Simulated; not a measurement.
Two isomers of C4H6O2: A = `O=C1CCCO1`, B = `CC(=O)CC=O`.

Calculated with an electronic-structure code (gas phase, PBE0-D4/def2-TZVP geometries, no zero-point term in ΔE). CCSD(T)/CBS adds triple-zeta CCSD(T) − MP2 to the extrapolated MP2 energy (def2 sets, frozen cores). DFT in def2-TZVPP. One conformer a species, not always the lowest.

A:

```xyz
12

O     2.174   -0.905   -1.145
C     1.220   -0.526   -0.539
C    -0.163   -0.202   -1.062
C    -0.788    0.604    0.063
C    -0.043    0.065    1.278
O     1.245   -0.327    0.799
H    -0.681   -1.152   -1.229
H    -0.092    0.308   -2.021
H    -0.575    1.667   -0.067
H    -1.867    0.483    0.152
H    -0.537   -0.815    1.704
H     0.105    0.801    2.068
```

B:

Z-matrix (Å, degrees):
```
C
C 1 1.499
H 1 1.094 2 109.7
H 1 1.088 2 110.4 3 -121.7
H 1 1.094 2 109.8 3 116.9
O 2 1.205 1 123.2 3 122.4
C 2 1.521 1 116.6 3 -55.8
C 7 1.510 2 109.4 1 114.8
H 7 1.089 2 113.6 1 -7.9
H 7 1.096 2 106.8 1 -129.5
O 8 1.198 7 123.8 2 -127.5
H 8 1.108 7 114.4 2 51.8
```

Q: Which is lower in electronic energy at CCSD(T)/CBS, and by how much? (Estimate.)

A: Computed: A, by 69.9 kJ/mol.

Q: Give E(B) − E(A) in kJ/mol with HF/def2-TZVPP, B2PLYP, MP2/def2-TZVPP, LDA (SPW92), PBE0-D4, BLYP-D4, ωB97M-V. (An estimate is asked.)

A: The calculation gave: HF/def2-TZVPP 57.8, B2PLYP 62.4, MP2/def2-TZVPP 75.2, LDA (SPW92) 105.3, PBE0-D4 83.2, BLYP-D4 47.0, ωB97M-V 73.4. None reverses the order clearly.

Q: Does the order hold for the free energy at 298.15 K (harmonic terms from PBE0-D4)? (Estimate.)

A: the program gave: Yes: G(B) − G(A) = +47.2 kJ/mol, for one conformer each. Modes under 60 cm⁻¹, often nearly free rotors, make the harmonic entropy too high.

Largest T1 diagnostic: 0.015.

Leaving LDA and LC-ωPBE aside and taking each functional with its dispersion term where it has one, the values, not all of them listed here, spread over 40.8 kJ/mol, from BLYP-D4 to PBE-QIDH. LDA lies +36.7 kJ/mol from PBE without D4. In def2-TZVPP, CCSD(T) changes the Hartree–Fock value by +11.6 kJ/mol (the triples alone add −0.2 kJ/mol) and MP2 changes it by +17.5 kJ/mol.

Wall times of runs on species here (12 atoms): BLYP-D4/def2-TZVPP single point (2 runs), 1.4 to 3.6 s each; LC-wPBE/def2-TZVPP single point (2 runs), 1.5 to 4.5 s each; B97M-V/def2-TZVPP single point (2 runs), 4.2 to 17 s each; wB97M-V/def2-TZVPP single point (2 runs), 5.5 to 19 s each; PBE0-D4/def2-TZVP vibrational analysis (2 runs), 1.9 to 5.1 min each; CCSD(T)/def2-TZVPP single point (2 runs), 67 s to 7.4 min each. They ran on 4 threads of Arm Neoverse N1 or Intel Xeon 6975P-C. The hosts were shared with other jobs. The program was a development build.
